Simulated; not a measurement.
# Energy of Be (space group No. 141) less that of hcp Be, by level of theory

Be in space group No. 141 is here a hypothetical crystal of the β-Sn type. No measured value is used here.

Put these levels in order of the energy of Be (space group No. 141) less that of hcp Be that they give for Be, smallest first: PBE, PBE-D3(BJ), PBEsol, r²SCAN.

PBE (725 meV/atom), PBEsol (737 meV/atom), r²SCAN (761 meV/atom), PBE-D3(BJ) (784 meV/atom)

Each level is taken at its own relaxed cell. The program's density-functional and Hartree–Fock values are scalar-relativistic unless marked +SOC, with PAW data made under PBE.
